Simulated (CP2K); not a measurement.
**r2SCAN-D4/TZVP-MOLOPT-SCAN-GTH (core potential, ngrids 5) run of BH3SO (SMILES OBS)**

What is the vertical ionisation energy of BH3SO at r2SCAN-D4/TZVP-MOLOPT-SCAN-GTH (core potential, ngrids 5)? 

The results are computed with CP2K 2026.2.

2 further runs of the same task are left out: 1 that didn't finish, 1 set aside as unsound or not needed.

## 1. Starting point

The species is BH3SO (6 atoms), meant as a singlet with charge 0. As SMILES, `OBS`. Geometry: relaxed at PBE0-D4/def2-TZVP. This is one conformer, not always the lowest.

Bond lengths: O1–B2 1.351 Å, B2–S3 1.813 Å, O1–H4 0.961 Å, B2–H5 1.193 Å, S3–H6 1.340 Å. Angles: O1–B2–S3 121.4°, O1–B2–H5 118.0°, S3–B2–H5 120.6°, B2–O1–H4 115.3°, B2–S3–H6 96.0°.

## 2. A single-point energy at r2SCAN-D4/TZVP-MOLOPT-SCAN-GTH (core potential, ngrids 5)

The input, mol.inp:

```
&GLOBAL
  PROJECT mol
  RUN_TYPE ENERGY
  PRINT_LEVEL MEDIUM
&END GLOBAL

&FORCE_EVAL
  METHOD QS
  &DFT
    BASIS_SET_FILE_NAME BASIS_MOLOPT_UZH
    POTENTIAL_FILE_NAME POTENTIAL_UZH
    CHARGE 0
    MULTIPLICITY 1
    &QS
      METHOD GAPW
      EPS_DEFAULT 1.0E-10
    &END QS
    &MGRID
      CUTOFF 250
      REL_CUTOFF 60
      NGRIDS 5
    &END MGRID
    &POISSON
      PERIODIC NONE
      POISSON_SOLVER MULTIPOLE
    &END POISSON
    &SCF
      SCF_GUESS ATOMIC
      EPS_SCF 1.0E-06
      MAX_SCF 80
      ADDED_MOS 10
      &DIAGONALIZATION
        ALGORITHM STANDARD
      &END DIAGONALIZATION
      &MIXING
        METHOD PULAY_MIXING
        ALPHA 0.4
        NBUFFER 4
      &END MIXING
    &END SCF
    &XC
      &XC_FUNCTIONAL
        &MGGA_X_R2SCAN
        &END MGGA_X_R2SCAN
        &MGGA_C_R2SCAN
        &END MGGA_C_R2SCAN
      &END XC_FUNCTIONAL
      &VDW_POTENTIAL
        POTENTIAL_TYPE PAIR_POTENTIAL
        &PAIR_POTENTIAL
          TYPE DFTD4
          REFERENCE_FUNCTIONAL r2SCAN
        &END PAIR_POTENTIAL
      &END VDW_POTENTIAL
    &END XC
    &PRINT
      &MOMENTS
        PERIODIC F
        REFERENCE COM
        MAX_MOMENT 1
      &END MOMENTS
      &MO ON
        ENERGIES T
        OCCUPATION_NUMBERS T
        NDIGITS 6
        &EACH
          QS_SCF 0
        &END EACH
        ADD_LAST NUMERIC
      &END MO
      &HIRSHFELD OFF
      &END HIRSHFELD
    &END PRINT
  &END DFT
  &SUBSYS
    &CELL
      ABC [angstrom] 10.3 8.4 9.5
      PERIODIC NONE
    &END CELL
    &COORD
      O     -1.104400    -0.090400    -1.001800
      B      0.054600     0.169700    -0.358100
      S      0.336900    -0.392500     1.342100
      H     -1.753100    -0.587100    -0.495400
      H      0.894300     0.783600    -0.941900
      H      1.571700     0.116600     1.455100
    &END COORD
    &TOPOLOGY
      &CENTER_COORDINATES
      &END CENTER_COORDINATES
    &END TOPOLOGY
    &KIND O
      BASIS_SET TZVP-MOLOPT-SCAN-GTH-q6
      POTENTIAL GTH-SCAN-q6
    &END KIND
    &KIND B
      BASIS_SET TZVP-MOLOPT-SCAN-GTH-q3
      POTENTIAL GTH-SCAN-q3
    &END KIND
    &KIND S
      BASIS_SET TZVP-MOLOPT-SCAN-GTH-q6
      POTENTIAL GTH-SCAN-q6
    &END KIND
    &KIND H
      BASIS_SET TZVP-MOLOPT-SCAN-GTH-q1
      POTENTIAL GTH-SCAN-q1
    &END KIND
  &END SUBSYS
&END FORCE_EVAL
```

Command:

```console
$ OMP_NUM_THREADS=1 cp2k.psmp -i mol.inp > mol.out 2>&1
```

The log of the run, cut to the lines that bear on the results:

```text
CP2K| version string:                                       CP2K version 2026.2
[...]
 GLOBAL| Method name                                                        CP2K
[...]
 GLOBAL| Run type                                                         ENERGY
[...]
 DFT| Spin restricted Kohn-Sham (RKS) calculation                            RKS
 DFT| Multiplicity                                                             1
[...]
 DFT| Charge                                                                   0
[...]
 FUNCTIONAL| MGGA_X_R2SCAN:
[...]
 FUNCTIONAL| MGGA_C_R2SCAN:
[...]
 QS| Method:                                                                GAPW
[...]
 QS| Density cutoff [a.u.]:                                                125.0
[...]
 QS| Relative density cutoff [a.u.]:                                        30.0
[...]
                             - Atoms:                                          6
[...]
                             - Spherical basis functions:                     69
[...]
 Number of electrons:                                                         18
[...]
     1 NoMix/Diag. 0.40E+00    0.8     1.24166909       -30.5952878345 -3.06E+01
[...]
    21 Pulay/Diag. 0.40E+00    0.8     0.00000080       -30.8757653082 -5.33E-07
  *** SCF run converged in    21 steps ***
[...]
  Overlap energy of the core charge distribution:               0.00000178374251
  Self energy of the core charge distribution:                -77.29075073890861
  Core Hamiltonian energy:                                     20.88012986889840
  Hartree energy:                                              35.52268442859076
  Exchange-correlation energy:                                 -7.77673518385513
  Dispersion energy:                                           -0.00070543733269
[...]
                     Mulliken Population Analysis
 #  Atom  Element  Kind  Atomic population                           Net charge
       1     O        1          6.364268                             -0.364268
       2     B        2          2.684747                              0.315253
       3     S        3          6.210560                             -0.210560
       4     H        4          0.776544                              0.223456
       5     H        4          1.045391                             -0.045391
       6     H        4          0.918490                              0.081510
 # Total charge                             18.000000                 -0.000000
[...]
  Dipole moment [Debye]
    X= -0.1204068E+00 Y= -0.3205536E+00 Z=  0.6703639E+00  Total=      0.7527550
 ENERGY| Total FORCE_EVAL ( QS ) energy [hartree]            -30.875765308198517
[...]
```

Wall time 18 s (1 thread of Arm Neoverse V1, shared host); peak memory 0.58 GiB.

## 3. The doublet cation at the same level

The input, molecule.inp:

```
&global
    project molecule
    run_type ENERGY
    print_level MEDIUM
&end global

&force_eval
    method Quickstep
    &dft
        basis_set_file_name BASIS_MOLOPT_UZH
        potential_file_name POTENTIAL_UZH
        charge 1
        multiplicity 2
        uks T
        &qs
            method GAPW
            eps_default 1.0E-10
        &end qs
        # real-space grids
        &mgrid
            cutoff 250
            rel_cutoff 60
            ngrids 5
        &end mgrid
        &poisson
            periodic NONE
            poisson_solver MULTIPOLE
        &end poisson
        &scf
            scf_guess ATOMIC
            eps_scf 1.0E-06
            max_scf 40
            &ot ON
                minimizer DIIS
                preconditioner FULL_ALL
            &end ot
            &outer_scf
                eps_scf 1.0E-06
                max_scf 8
            &end outer_scf
        &end scf
        # exchange and correlation
        &xc
            &xc_functional
                &mgga_x_r2scan
                &end mgga_x_r2scan
                &mgga_c_r2scan
                &end mgga_c_r2scan
            &end xc_functional
            &vdw_potential
                potential_type PAIR_POTENTIAL
                &pair_potential
                    type DFTD4
                    reference_functional r2SCAN
                &end pair_potential
            &end vdw_potential
        &end xc
        &print
            &moments
                periodic F
                reference COM
                max_moment 1
            &end moments
            &mo_cubes
                nlumo 5
                nhomo -1
                write_cube F
            &end mo_cubes
            &hirshfeld OFF
            &end hirshfeld
        &end print
    &end dft
    # atoms, cell and kinds
    &subsys
        # vacuum box
        &cell
            abc [angstrom] 10.3 8.4 9.5
            periodic NONE
        &end cell
        &coord
            O     -1.104400    -0.090400    -1.001800
            B      0.054600     0.169700    -0.358100
            S      0.336900    -0.392500     1.342100
            H     -1.753100    -0.587100    -0.495400
            H      0.894300     0.783600    -0.941900
            H      1.571700     0.116600     1.455100
        &end coord
        &topology
            &center_coordinates
            &end center_coordinates
        &end topology
        &kind O
            basis_set TZVP-MOLOPT-SCAN-GTH-q6
            potential GTH-SCAN-q6
        &end kind
        &kind B
            basis_set TZVP-MOLOPT-SCAN-GTH-q3
            potential GTH-SCAN-q3
        &end kind
        &kind S
            basis_set TZVP-MOLOPT-SCAN-GTH-q6
            potential GTH-SCAN-q6
        &end kind
        &kind H
            basis_set TZVP-MOLOPT-SCAN-GTH-q1
            potential GTH-SCAN-q1
        &end kind
    &end subsys
&end force_eval
```

Command:

```console
$ OMP_NUM_THREADS=1 cp2k.psmp molecule.inp > molecule.out
```

The log of the run, cut to the lines that bear on the results:

```text
CP2K| version string:                                       CP2K version 2026.2
[...]
 GLOBAL| Method name                                                        CP2K
[...]
 GLOBAL| Run type                                                         ENERGY
[...]
 DFT| Spin unrestricted (spin-polarized) Kohn-Sham calculation               UKS
 DFT| Multiplicity                                                             2
[...]
 DFT| Charge                                                                   1
[...]
 FUNCTIONAL| MGGA_X_R2SCAN:
[...]
 FUNCTIONAL| MGGA_C_R2SCAN:
[...]
 QS| Method:                                                                GAPW
[...]
 QS| Density cutoff [a.u.]:                                                125.0
[...]
 QS| Relative density cutoff [a.u.]:                                        30.0
[...]
                             - Atoms:                                          6
[...]
                             - Spherical basis functions:                     69
[...]
 Number of electrons:                                                          9
[...]
     1 OT DIIS     0.15E+00    1.5     0.12253589       -28.9469544624 -2.89E+01
[...]
     7 OT DIIS     0.15E+00    1.6     0.00000082       -30.4991522747 -1.60E-09
  *** SCF run converged in     7 steps ***
[...]
  Overlap energy of the core charge distribution:               0.00000178374251
  Self energy of the core charge distribution:                -77.29075073890861
  Core Hamiltonian energy:                                     20.60530603755248
  Hartree energy:                                              35.87070281690653
  Exchange-correlation energy:                                 -7.47703322608579
  Dispersion energy:                                           -0.00057775196182
[...]
  Dipole moment [Debye]
    X=  0.1090910E+01 Y= -0.4394739E+00 Z=  0.2302047E+01  Total=      2.5850806
[...]
 WARNING : did not converge in ot_eigensolver
 number of iterations          299  exceeded maximum
 current gradient / target gradient   7.2854564169911150E-005  /    1.0000000000000001E-005
[...]
 WARNING : did not converge in ot_eigensolver
 number of iterations          299  exceeded maximum
 current gradient / target gradient   5.2555929680167228E-005  /    1.0000000000000001E-005
[...]
 HOMO - LUMO gap [eV] :    1.241850
 ENERGY| Total FORCE_EVAL ( QS ) energy [hartree]            -30.499152274691010
[...]
```

It took 81 s on 1 thread of Arm Neoverse V1, shared host; peak memory 0.57 GiB.

## 4. Results

Level: r2SCAN-D4/TZVP-MOLOPT-SCAN-GTH (core potential, ngrids 5).

| quantity | value |
| --- | --- |
| singlet BH3SO: total energy | -30.87577 Eh |
| singlet BH3SO: dipole moment | 0.75 D |
| singlet BH3SO: HOMO energy | -6.87 eV |
| singlet BH3SO: LUMO energy | -0.55 eV |
| singlet BH3SO: HOMO–LUMO gap | 6.32 eV |
| singlet BH3SO: dispersion energy | -1.85 kJ/mol |
| doublet cation: total energy | -30.49915 Eh |
| doublet cation: HOMO energy (highest over α and β) | -14.53 eV |
| doublet cation: LUMO energy (lowest over α and β) | -13.29 eV |
| doublet cation: dispersion energy | -1.52 kJ/mol |
| doublet cation: ⟨S²⟩ | 0.762 |
| vertical ionisation energy (to the doublet cation) | 10.248 eV |

In words: The vertical ionisation energy comes to 10.25 eV (989 kJ/mol). −ε(HOMO) before ionisation, 6.87 eV, is 3.38 eV below this ionisation energy.
